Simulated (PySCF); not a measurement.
Gas-phase reaction: t-C2H2Cl2 + 4 C3H8 → 2 CH3Cl + 4 C3H7 (n-propyl)

Energies from PySCF, thermal terms from the rigid-rotor harmonic-oscillator model, ideal gas at 1 bar. † marks an energy on the PBE0/def2-TZVP geometry and frequencies; other levels use their own. MP2 freezes the core. 6-31G* has spherical d functions here. Open shells (unrestricted): C3H7 (n-propyl) (multiplicity 2); the rest are closed-shell singlets. B3LYP is the form with VWN-RPA correlation. No R ln 2 is added for the mirror-image form of C3H7 (n-propyl). MP2 isn't extrapolated to the basis-set limit; its ΔH°(298 K) is 692.9 kJ in def2-SVP and 688.0 kJ in def2-TZVPP. The harmonic model lacks anharmonicity and excited electronic states, which grow with temperature; levels with a mode under 35 cm⁻¹ are left out. Internal rotation in C3H8, C3H7 (n-propyl) is treated as a harmonic vibration of one conformer, which makes the entropy rough.

ΔH° and ΔS° at 298 K: B3LYP/6-31G* 624 kJ, 253 J/K; HF/6-31G* 408 kJ, 247 J/K; MP2/def2-SVP† 693 kJ, 257 J/K; PBE/def2-SVP 660 kJ, 254 J/K; PBE/def2-TZVP† 636 kJ, 257 J/K.

Question: With the heat capacities included, give log10 K (1 bar) at 600, 800, 1000, 1200, 1400 K from B3LYP/6-31G*, HF/6-31G*, MP2/def2-SVP†, PBE/def2-SVP, PBE/def2-TZVP†.

Answer: 
| T (K) | B3LYP/6-31G* | HF/6-31G* | MP2/def2-SVP† | PBE/def2-SVP | PBE/def2-TZVP† |
|---|---|---|---|---|---|
| 600 | -40.9 | -22.3 | -46.6 | -43.9 | -41.6 |
| 800 | -27.1 | -13.2 | -31.4 | -29.4 | -27.6 |
| 1000 | -18.8 | -7.8 | -22.2 | -20.7 | -19.2 |
| 1200 | -13.3 | -4.1 | -16.1 | -14.9 | -13.6 |
| 1400 | -9.4 | -1.5 | -11.7 | -10.7 | -9.6 |
